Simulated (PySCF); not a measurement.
Delta-SCF ions had no search for a lower state. Excitations are Tamm–Dancoff values on a coarser integration grid. The basis has no diffuse functions, so Rydberg states are missing or too high.

C4H6, SMILES `C#CCC` (charge 0, multiplicity 1)

Calculation: TPSSh-D3(BJ)/def2-TZVP // B3LYP-D3(BJ)/def2-TZVP (PySCF 2.14.0).

| Quantity | Result |
|---|---|
| HOMO | -6.97 eV |
| dipole moment | 0.83 D |
| HOMO–LUMO gap | 7.60 eV |
| LUMO | 0.63 eV |
| S1 excitation (TDA) | 6.85 eV |
| S1 oscillator strength | 0.000 |
| T1 excitation (TDA) | 5.44 eV |
| S1–T1 gap (TDA) | 1.40 eV |
| vertical ionisation energy (Delta-SCF) | 9.96 eV |
| total energy | -156.0436 Ha |
| cost | about 5 core-minutes (a rough figure) |

Bonds (Å): C1–C2 1.200, C1–H5 1.062, C2–C3 1.458, C3–C4 1.534, C3–H6 1.094, C3–H7 1.094, C4–H8 1.090, C4–H9 1.090, C4–H10 1.091. Angles (°): C2–C1–H5 179.6, C1–C2–C3 178.7, C2–C3–C4 112.9, C2–C3–H6 108.9, C2–C3–H7 109.0, C4–C3–H6 109.8, C4–C3–H7 109.8, H6–C3–H7 106.3, C3–C4–H8 110.7, C3–C4–H9 110.7, C3–C4–H10 110.3, H8–C4–H9 108.0, H8–C4–H10 108.5, H9–C4–H10 108.5.
Charge 0, spin multiplicity 1.
